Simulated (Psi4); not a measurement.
# CH4S2 (SMILES CSS) at PBE/aug-cc-pVDZ

What is the vertical singlet–triplet gap of CH4S2 at PBE/aug-cc-pVDZ? 

The calculation is run with Psi4 1.11.

## (1) Starting point

CH4S2 has 7 atoms, charge 0, and is taken as a singlet. SMILES: `CSS`. The coordinates come from a PBE0-D4/def2-TZVP relaxation. This is one conformer, not always the lowest.

Bond lengths: C1–S2 1.802 Å, S2–S3 2.037 Å, C1–H4 1.090 Å, C1–H5 1.089 Å, C1–H6 1.093 Å, S3–H7 1.349 Å. Angles: C1–S2–S3 103.0°, S2–C1–H4 111.1°, S2–C1–H5 110.8°, S2–C1–H6 106.0°, S2–S3–H7 99.3°, H4–C1–H5 110.4°, H4–C1–H6 109.2°, H5–C1–H6 109.3°.

## (2) The energy at PBE/aug-cc-pVDZ

The input, job.json:

```json
{
 "schema_name": "qcschema_input",
 "schema_version": 1,
 "molecule": {
  "schema_name": "qcschema_molecule",
  "schema_version": 2,
  "symbols": ["C", "S", "S", "H", "H", "H", "H"],
  "geometry": [-1.43184548, 1.00344457, -0.4809353, 0.77611052, 0.59224017, 2.07983257, 3.66398998, -1.34567397, 0.43047961, -2.21192443, -0.80426744, -1.08489177, -0.53913886, 1.96399236, -2.06754935, -2.95269707, 2.18490135, 0.26418371, 2.81115658, -3.72313841, 0.77214209],
  "molecular_charge": 0,
  "molecular_multiplicity": 1,
  "fix_symmetry": "c1",
  "fix_com": true,
  "fix_orientation": true
 },
 "driver": "energy",
 "model": {
  "method": "pbe",
  "basis": "aug-cc-pVDZ"
 },
 "keywords": {
  "puream": true,
  "e_convergence": 1e-09,
  "d_convergence": 1e-08,
  "scf_type": "pk",
  "dft_radial_points": 99,
  "dft_spherical_points": 590,
  "scf_properties": ["LOWDIN_CHARGES", "MULLIKEN_CHARGES", "WIBERG_LOWDIN_INDICES"]
 }
}
```

Launch:

```sh
$ psi4 --qcschema job.json -n 1 --memory 1600MB
```

stdout:

```text
[...]
  Running in c1 symmetry.
[...]
  Nuclear repulsion =  150.145612622069592
[...]
  Multiplicity = 1
[...]
  Nalpha       = 21
  Nbeta        = 21
[...]
    Number of basis functions: 113
[...]
   @RKS iter   1:  -836.14555468389119    9.74745e-02   7.20420e-03 ADIIS/DIIS
[...]
   @RKS iter  12:  -836.50495942463544   -2.03499e-11   9.81116e-09 DIIS
[...]
    Orbital Energies [Eh]
    ---------------------
    Doubly Occupied:
       1A    -88.093070     2A    -88.092679     3A     -9.926051
       4A     -7.702998     5A     -7.701606     6A     -5.727228
       7A     -5.726577     8A     -5.722450     9A     -5.721142
      10A     -5.714459    11A     -5.712392    12A     -0.756984
      13A     -0.667189    14A     -0.559954    15A     -0.415524
      16A     -0.394498    17A     -0.379217    18A     -0.346589
      19A     -0.304846    20A     -0.227790    21A     -0.211452
[...]
  @RKS Final Energy:  -836.50495942463544
   => Energetics <=
    Nuclear Repulsion Energy =            150.1456126220695921
    One-Electron Energy =               -1452.0949596037753508
    Two-Electron Energy =                 523.3182355148395573
    DFT Exchange-Correlation Energy =     -57.8738479577692999
    Empirical Dispersion Energy =           0.0000000000000000
    VV10 Nonlocal Energy =                  0.0000000000000000
    Total Energy =                       -836.5049594246354445
[...]
 Multipole Moments:
 ------------------------------------------------------------------------------------
     Multipole            Electronic (a.u.)      Nuclear  (a.u.)        Total (a.u.)
 ------------------------------------------------------------------------------------
 L = 1.  Multiply by 2.5417464519 to convert [e a0] to [Debye]
 Dipole X            :        -60.1158962           59.5579313           -0.5579649
 Dipole Y            :          6.2395033           -6.4127855           -0.1732822
 Dipole Z            :        -35.5378132           35.1632678           -0.3745455
 Magnitude           :                                                    0.6939999
[...]
  Mulliken Charges: (a.u.)
   Center  Symbol    Alpha    Beta     Spin     Total
       1     C     2.72952  2.72952  0.00000  0.54095
       2     S     7.99311  7.99311  0.00000  0.01377
       3     S     8.06348  8.06348  0.00000 -0.12695
       4     H     0.59272  0.59272  0.00000 -0.18543
       5     H     0.58634  0.58634  0.00000 -0.17267
       6     H     0.59889  0.59889  0.00000 -0.19777
       7     H     0.43595  0.43595  0.00000  0.12811
   Total alpha = 21.00000, Total beta = 21.00000, Total charge =  0.00000
  Lowdin Charges: (a.u.)
[...]
```

The result, in JSON:

```text
{
 "driver": "energy",
 "model": {
  "method": "pbe",
  "basis": "aug-cc-pVDZ"
 },
 "success": true,
 "return_result": -836.5049594246354,
 "properties": {
  "calcinfo_nbasis": 113,
  "calcinfo_nmo": 113,
  "calcinfo_nalpha": 21,
  "calcinfo_nbeta": 21,
  "calcinfo_natom": 7,
  "nuclear_repulsion_energy": 150.1456126220696,
  "return_energy": -836.5049594246354,
  "scf_one_electron_energy": -1452.0949596037754,
  "scf_two_electron_energy": 523.3182355148396,
  "scf_xc_energy": -57.8738479577693,
  "scf_dipole_moment": [-0.5579648764070555, -0.173282184946566, -0.374545464388909],
  "scf_total_energy": -836.5049594246354,
  "scf_iterations": 12
 }
}
```

Run time: 27 s. Hardware: 1 thread of Intel Xeon 6975P-C (Granite Rapids), shared host; peak memory 0.73 GiB.

## (3) The triplet: energy and forces at UPBE/aug-cc-pVDZ

The input, job.inp:

```
memory 1.6 GB

molecule system {
  0 3
  C     -1.43184548     1.00344457    -0.48093530
  S      0.77611052     0.59224017     2.07983257
  S      3.66398998    -1.34567397     0.43047961
  H     -2.21192443    -0.80426744    -1.08489177
  H     -0.53913886     1.96399236    -2.06754935
  H     -2.95269707     2.18490135     0.26418371
  H      2.81115658    -3.72313841     0.77214209
  units au
  symmetry c1
  no_reorient
  no_com
}

set basis aug-cc-pVDZ
set reference uks
set puream true
set e_convergence 1e-09
set d_convergence 1e-08
set scf_type pk
set dft_radial_points 99
set dft_spherical_points 590
set maxiter 100

e, wfn = gradient("pbe", return_wfn=True)
print_variables()
```

Launch:

```sh
$ psi4 -n 1 job.inp job.out
```

job.out:

```text
[...]
  Running in c1 symmetry.
[...]
  Nuclear repulsion =  150.145612622069592
[...]
  Multiplicity = 3
[...]
  Nalpha       = 22
  Nbeta        = 20
[...]
    Number of basis functions: 113
[...]
   @UKS iter   1:  -835.95836479188677    2.84664e-01   7.53275e-03 ADIIS/DIIS
[...]
   @UKS iter  17:  -836.36100945551846   -2.83080e-11   5.20842e-09 DIIS
[...]
   @S^2 Observed:                2.003693372E+00
[...]
    Orbital Energies [Eh]
    ---------------------
    Alpha Occupied:
       1A    -88.118062     2A    -88.080019     3A     -9.943793
       4A     -7.728004     5A     -7.692406     6A     -5.750180
       7A     -5.748247     8A     -5.743716     9A     -5.714069
      10A     -5.712756    11A     -5.706854    12A     -0.780000
      13A     -0.680069    14A     -0.583869    15A     -0.432734
      16A     -0.415910    17A     -0.393383    18A     -0.367558
      19A     -0.320459    20A     -0.260216    21A     -0.241210
      22A     -0.080357
    Alpha Virtual:
      23A     -0.042130    24A     -0.027102    25A     -0.005567
[...]
  @UKS Final Energy:  -836.36100945551846
   => Energetics <=
    Nuclear Repulsion Energy =            150.1456126220695921
    One-Electron Energy =               -1451.5787166881377743
    Two-Electron Energy =                 522.9375022537471978
    DFT Exchange-Correlation Energy =     -57.8654076431975142
    Empirical Dispersion Energy =           0.0000000000000000
    VV10 Nonlocal Energy =                  0.0000000000000000
    Total Energy =                       -836.3610094555184560
[...]
 Multipole Moments:
 ------------------------------------------------------------------------------------
     Multipole            Electronic (a.u.)      Nuclear  (a.u.)        Total (a.u.)
 ------------------------------------------------------------------------------------
 L = 1.  Multiply by 2.5417464519 to convert [e a0] to [Debye]
 Dipole X            :        -60.5263005           59.5579313           -0.9683691
 Dipole Y            :          6.4505369           -6.4127855            0.0377514
 Dipole Z            :        -35.4904852           35.1632678           -0.3272174
 Magnitude           :                                                    1.0228564
[...]
  -Total Gradient:
     Atom            X                  Y                   Z
    ------   -----------------  -----------------  -----------------
       1        0.015241313996     0.002573144559    -0.013753954475
       2        0.083607419210    -0.075788625090    -0.054343157184
       3       -0.109975753321     0.059624587423     0.043028668856
       4        0.003207617129     0.010883130340     0.005997740685
       5       -0.009892366425    -0.002562112579     0.007004935534
       6        0.007238812350    -0.003324873628     0.001004808646
       7        0.010569908477     0.008596778022     0.011062302248
[...]
```

Wall time 68 s (1 thread of Intel Xeon 6975P-C (Granite Rapids), shared host); peak memory 0.74 GiB.

## (4) Outcome

Level: PBE/aug-cc-pVDZ.

| quantity | value |
| --- | --- |
| singlet: total energy | -836.50496 Eh |
| singlet: dipole moment | 1.76 D |
| singlet: HOMO energy | -5.75 eV |
| singlet: LUMO energy | -1.64 eV |
| singlet: HOMO–LUMO gap | 4.12 eV |
| triplet: total energy | -836.36101 Eh |
| triplet: dipole moment | 2.60 D |
| triplet: HOMO energy (highest over α and β) | -2.19 eV |
| triplet: ⟨S²⟩ | 2.004 |
| triplet: largest force on an atom | 6.803 eV/Å |
| vertical energy of the triplet above the singlet | 3.917 eV |

**Reading.** At this shape the triplet lies 3.92 eV (378 kJ/mol) above the singlet.
